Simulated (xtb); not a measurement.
**C4H5N (cyclopropanecarbonitrile) at 3 levels**

Aim: a comparison of 3 runs (GFN2-xTB, GFN0-xTB, GFN1-xTB) of C4H5N (cyclopropanecarbonitrile). 

The results are computed with xtb 6.7.1.

1 further run of the same task is left out (it didn't finish).

### 1 The structure to begin with

C4H5N: 10 atoms, total charge 0, spin state singlet. As SMILES, `N#CC1CC1`. Geometry: relaxed at GFN2-xTB.

Bond lengths: N1–C2 1.145 Å, C2–C3 1.420 Å, C3–C4 1.510 Å, C3–C5 1.510 Å, C4–C5 1.490 Å, C3–H6 1.084 Å, C4–H7 1.079 Å, C4–H8 1.080 Å, C5–H9 1.080 Å, C5–H10 1.079 Å. Some angles: N1–C2–C3 179.6°, C2–C3–C4 118.6°, C2–C3–C5 118.5°, C4–C3–C5 59.1°, C3–C4–C5 60.4°, C3–C5–C4 60.4°, C2–C3–H6 113.6°, C4–C3–H6 118.3°, C5–C3–H6 118.4°, C3–C4–H7 117.3°.

### 2 Energy and forces at GFN2-xTB (run 1)

Contents of .CHRG:

```
0
```

Contents of .UHF:

```
0
```

Contents of struc.tmol:

```
$coord
     -1.523138153710     -3.007140079378      4.026798501704  n
     -0.421314439485     -1.930033982864      2.507987820820  c
      0.929801945100     -0.584076550599      0.620945107291  c
     -0.278545630770     -0.243188854978     -1.940521962856  c
     -0.056238249469      1.962953011955     -0.204525058468  c
      2.957270206949     -0.859598619570      0.710839379039  h
      0.942614288225     -0.342493962827     -3.571412300191  h
     -2.123258479107     -1.064633904092     -2.232012217579  h
     -1.747902178973      2.658239944989      0.699595508598  h
      1.320710691240      3.409972997365     -0.617675881095  h
$end
```

The run is started by

```bash
xtb struc.tmol --grad --json > out.txt 2> xtb.err
```

What it wrote:

```text
* xtb version 6.7.1
[...]
          :  # basis functions                  25          :
[...]
          :  # electrons                        26          :
[...]
          :  Hamiltonian                  GFN2-xTB          :
[...]
          :  net charge                          0          :
          :  unpaired electrons                  0          :
[...]
   *** convergence criteria satisfied after 10 iterations ***
[...]
         ::                     SUMMARY                     ::
         :::::::::::::::::::::::::::::::::::::::::::::::::::::
         :: total energy             -13.967341905791 Eh    ::
         :: gradient norm              0.000292983636 Eh/a0 ::
         :: HOMO-LUMO gap              5.736850068345 eV    ::
         ::.................................................::
         :: SCC energy               -14.235486614010 Eh    ::
         :: -> isotropic ES            0.009579696619 Eh    ::
         :: -> anisotropic ES          0.002706751267 Eh    ::
         :: -> anisotropic XC          0.021740150307 Eh    ::
         :: -> dispersion             -0.004785602518 Eh    ::
         :: repulsion energy           0.268144708219 Eh    ::
         :: add. restraining           0.000000000000 Eh    ::
         :: total charge              -0.000000000000 e     ::
         :::::::::::::::::::::::::::::::::::::::::::::::::::::
[...]
        13        2.0000           -0.4223794             -11.4935 (HOMO)
        14                         -0.2115540              -5.7567 (LUMO)
[...]
          | TOTAL ENERGY              -13.967341905791 Eh   |
          | GRADIENT NORM               0.000292983636 Eh/α |
          | HOMO-LUMO GAP               5.736850068345 eV   |
           -------------------------------------------------
[...]
```

Standard error:

```text
normal termination of xtb
```

Run time: 0.042 s. Hardware: 1 thread of Intel Xeon Platinum 8259CL at 2.50GHz (Skylake/Cascade Lake), shared host.

### 3 Energy and gradient at GFN0-xTB (run 2)

.CHRG is that of step 2.

.UHF is that of step 2.

Contents of mol.xyz:

```xyz
10
C4H5N
N     -0.80601    -1.59131     2.13089
C     -0.22295    -1.02133     1.32717
C      0.49203    -0.30908     0.32859
C     -0.14740    -0.12869    -1.02688
C     -0.02976     1.03875    -0.10823
H      1.56492    -0.45488     0.37616
H      0.49881    -0.18124    -1.88991
H     -1.12358    -0.56338    -1.18113
H     -0.92495     1.40668     0.37021
H      0.69889     1.80448    -0.32686
```

The run is started by

```bash
xtb --gfn 0 --grad -P 1 -- mol.xyz | tee out.txt
```

What it wrote:

```text
* xtb version 6.7.1
[...]
          :  # basis functions                  30          :
[...]
          :  # electrons                        26          :
[...]
 Zeroth order Hamiltonian       ...        0 min,  0.000 sec ( 13.148%)
[...]
         ::                     SUMMARY                     ::
         :::::::::::::::::::::::::::::::::::::::::::::::::::::
         :: total energy             -14.118376421159 Eh    ::
         :: gradient norm              0.035234508509 Eh/a0 ::
         :: HOMO-LUMO gap              5.686804943338 eV    ::
         ::.................................................::
         :: H0 energy                -14.315258386826 Eh    ::
         :: repulsion energy           0.268433756249 Eh    ::
         :: electrostat energy        -0.058737525083 Eh    ::
         :: -> Gsolv                   0.000000000000 Eh    ::
         ::    -> Gsasa                0.000000000000 Eh    ::
         ::    -> Gshift               0.000000000000 Eh    ::
         :: dispersion energy         -0.002270319463 Eh    ::
         :: short-range corr.         -0.010543946035 Eh    ::
         :: add. restraining           0.000000000000 Eh    ::
         :: total charge               0.000000000000 e     ::
         :::::::::::::::::::::::::::::::::::::::::::::::::::::
[...]
        13        2.0000           -0.4527447             -12.3198 (HOMO)
        14                         -0.2437585              -6.6330 (LUMO)
[...]
          | TOTAL ENERGY              -14.118376421159 Eh   |
          | GRADIENT NORM               0.035234508509 Eh/α |
          | HOMO-LUMO GAP               5.686804943338 eV   |
           -------------------------------------------------
[...]
```

Standard error:

```text
normal termination of xtb
```

Run time: 0.039 s. Hardware: 1 thread of Intel Xeon Platinum 8259CL at 2.50GHz (Skylake/Cascade Lake), shared host.

### 4 Energy and gradient at GFN1-xTB (run 3)

.CHRG is that of step 3.

.UHF is that of step 3.

Contents of geom.xyz:

```xyz
10

N     -0.806010    -1.591310     2.130890
C     -0.222950    -1.021330     1.327170
C      0.492030    -0.309080     0.328590
C     -0.147400    -0.128690    -1.026880
C     -0.029760     1.038750    -0.108230
H      1.564920    -0.454880     0.376160
H      0.498810    -0.181240    -1.889910
H     -1.123580    -0.563380    -1.181130
H     -0.924950     1.406680     0.370210
H      0.698890     1.804480    -0.326860
```

The run is started by

```bash
xtb geom.xyz --grad --json --gfn 1 > geom.out 2> xtb.err
```

What it wrote:

```text
* xtb version 6.7.1
[...]
          :  # basis functions                  30          :
[...]
          :  # electrons                        26          :
[...]
          :  Hamiltonian                  GFN1-xTB          :
[...]
          :  net charge                          0          :
          :  unpaired electrons                  0          :
[...]
   *** convergence criteria satisfied after 9 iterations ***
[...]
         ::                     SUMMARY                     ::
         :::::::::::::::::::::::::::::::::::::::::::::::::::::
         :: total energy             -14.280973057920 Eh    ::
         :: gradient norm              0.015673997416 Eh/a0 ::
         :: HOMO-LUMO gap              6.259840651481 eV    ::
         ::.................................................::
         :: SCC energy               -14.536997650872 Eh    ::
         :: -> electrostatic           0.016283372431 Eh    ::
         :: repulsion energy           0.259009945315 Eh    ::
         :: dispersion energy         -0.002985352363 Eh    ::
         :: halogen bond corr.         0.000000000000 Eh    ::
         :: add. restraining           0.000000000000 Eh    ::
         :: total charge               0.000000000000 e     ::
         :::::::::::::::::::::::::::::::::::::::::::::::::::::
[...]
        13        2.0000           -0.4601140             -12.5203 (HOMO)
        14                         -0.2300691              -6.2605 (LUMO)
[...]
          | TOTAL ENERGY              -14.280973057920 Eh   |
          | GRADIENT NORM               0.015673997416 Eh/α |
          | HOMO-LUMO GAP               6.259840651481 eV   |
           -------------------------------------------------
[...]
```

Standard error:

```text
normal termination of xtb
```

Wall time 0.038 s (1 thread of Intel Xeon Platinum 8259CL at 2.50GHz (Skylake/Cascade Lake), shared host).

### 5 Overview of the runs

| run | level | energy (Eh) | dipole moment (D) | HOMO energy (eV) | LUMO energy (eV) | wall time |
| --- | --- | --- | --- | --- | --- | --- |
| 1 | GFN2-xTB | -13.967342 | 4.01 | -11.49 | -5.76 | 0.042 s |
| 2 | GFN0-xTB | -14.118376 | 6.14 | -12.32 | -6.63 | 0.039 s |
| 3 | GFN1-xTB | -14.280973 | 4.09 | -12.52 | -6.26 | 0.038 s |

### 6 Outcome

| quantity | value |
| --- | --- |
| run 3: total energy | -14.28097 Eh |
| run 3: dipole moment | 4.09 D |
| run 3: HOMO energy | -12.52 eV |
| run 3: LUMO energy | -6.26 eV |
| run 3: HOMO–LUMO gap | 6.26 eV |
| run 3: dispersion energy | -7.84 kJ/mol |
| run 3: largest force on an atom | 0.570 eV/Å |

What this shows: The dipole moment (its size) runs from 4.01 D (GFN2-xTB) to 6.14 D (GFN0-xTB). The HOMO–LUMO gap runs from 5.69 eV (GFN0-xTB) to 6.26 eV (GFN1-xTB). Force-field and semi-empirical energies have zeros of their own, so their totals don't compare. All runs together took 0.12 s, the longest 0.042 s.
